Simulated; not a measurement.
Input file:

```yaml
crystal:
  periodic: [false, false, false]
  atoms:
    - {symbol: Si, position_ang: [0.000000, -0.205563, 1.112476]}
    - {symbol: O, position_ang: [0.000000, 0.310893, -1.893480]}
    - {symbol: H, position_ang: [0.000000, 1.279578, 1.486985]}
    - {symbol: H, position_ang: [0.000000, -0.486626, -2.429414]}
basis:
  gaussian: {orbitals: cc-pVTZ}
magnetization: {spin_polarized: false}
correlation: {method: bccd_t, electrons: outside_noble_gas}
```

```sh
$ dft run in.yaml --threads 1 --pin off --events-out ev --progress --plain --max-ram 8192MiB --backend cpu
```

Task: Roughly how long does this take on 1 thread of AMD EPYC 7R13, shared host, and how much host memory?

Result: 29 s wall and 0.27 GiB.

```
540 factors; integrals over basis functions are off by at most 8.4e-4 eV
mean field evaluation 1: about -9920.7965 eV, gradient 4.9e1 eV
mean field evaluation 2: about -9920.7988 eV, gradient 4.9e1 eV
mean field evaluation 4: about -9925.3135 eV, gradient 1.6e1 eV
mean field evaluation 8: about -9926.4724 eV, gradient 3.2e-1 eV
mean field evaluation 16: about -9926.4693 eV, gradient 6.6e-6 eV
mean field -9926.46925871 eV, -364.7910168549 hartree, gradient 6.6e-6 eV, S^2 0.000000; 0 other end points of the search recorded, 0 dependent functions left out; unrestricted orbitals would lower it
mean field evaluation 32: about -9927.7226 eV, gradient 3.3e0 eV
mean field evaluation 64: about -9926.4677 eV, gradient 5.9e-1 eV
mean field evaluation 96: about -9926.4913 eV, gradient 4.5e-1 eV
mean field evaluation 128: about -9928.3540 eV, gradient 2.8e-1 eV
mean field evaluation 160: about -9926.4491 eV, gradient 6.6e-1 eV
...
cycle  10  -10.56661969 eV  change   -2.6e-3 eV  update   3.3e-3
cycle  11  -10.56969839 eV  change   -3.1e-3 eV  update   1.7e-3
cycle  12  -10.56993980 eV  change   -2.4e-4 eV  update   5.6e-4
cycle  13  -10.56999294 eV  change   -5.3e-5 eV  update   4.3e-4
cycle  14  -10.57068638 eV  change   -6.9e-4 eV  update   1.5e-4
cycle  15  -10.57044101 eV  change    2.5e-4 eV  update   7.4e-5
cycle  16  -10.57032555 eV  change    1.2e-4 eV  update   2.8e-5
cycle  17  -10.57039475 eV  change   -6.9e-5 eV  update   2.0e-5
cycle  18  -10.57037707 eV  change    1.8e-5 eV  update   9.5e-6
cycle  19  -10.57037580 eV  change    1.3e-6 eV  update   4.7e-6
perturbative correction -0.69001690 eV, -0.0253576532 hartree
Total energy: -9937.72965140 eV, -365.2048286539 hartree
```
